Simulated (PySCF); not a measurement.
**Gas-phase XPS of `CN(C)C#N`, computed**

C3H6N2.
Cartesian coordinates in Å at the PBE0-D3(BJ)/def2-SVP level; atoms count from 1:
```xyz
11
C3H6N2 angstrom
C      0.9407   -0.8834    0.2448
N      0.0732    0.2755    0.2084
C     -1.2886    0.0810   -0.2445
C      0.6235    1.4779    0.0713
N      1.1021    2.5362   -0.0167
H      1.9002   -0.6124    0.7036
H      0.4738   -1.6698    0.8576
H      1.1353   -1.2929   -0.7639
H     -1.8570    1.0107   -0.1140
H     -1.3376   -0.2183   -1.3080
H     -1.7656   -0.7046    0.3614
```

Theory: PySCF 2.14.0, delta-SCF UKS SCAN, pcX-2 on the ionised atom, pcseg-1 elsewhere, spin-free X2C. Vertical ΔSCF values, vacuum level as zero.

Q: List the computed XPS lines with their assignment.

A: 
```
atom(s)             environment  level  binding energy (eV)  above the level's lowest (eV)  count
  C1/C3         N-methyl carbon   C 1s               292.49                           0.00      2
     N2  nitrogen bonded to 3 C   N 1s               406.77                          +2.43      1
     C4            cyano carbon   C 1s               292.50                          +0.01      1
     N5          cyano nitrogen   N 1s               404.34                           0.00      1
```

The 2 C 1s values lie within 0.01 eV of each other; Gaussian lines of 0.5 eV full width would blend them into one maximum.

Lowest listed N 1s: N5, bonded to C (triple bond). Highest, 2.43 eV above it: N2, bonded to 3 C.

Q: Which photon wavelength matches the C 1s of C1/C3 threshold?

A: λ = hc/E = 12398.42 eV Å / 292.49 eV = 42.389 Å.

Q: Which photon energy gives electrons from C 1s of C1/C3 a kinetic energy of 200 eV, and what is their de Broglie wavelength?

A: hν = 292.49 + 200 = 492.49 eV, recoil neglected; λ = 12.264 Å/√(E/eV) = 0.87 Å.

Atoms equivalent by their bonding share one computed value, that of the first of them. Isolated species at its PBE0-D3(BJ)/def2-SVP geometry, gas phase.

Time and hardware: the PySCF run behind this (11 atoms in its input) took 25 s (wall time) on one thread of Arm Neoverse V2, with a peak memory of 0.41 GiB. The host was shared, so the time is rough.
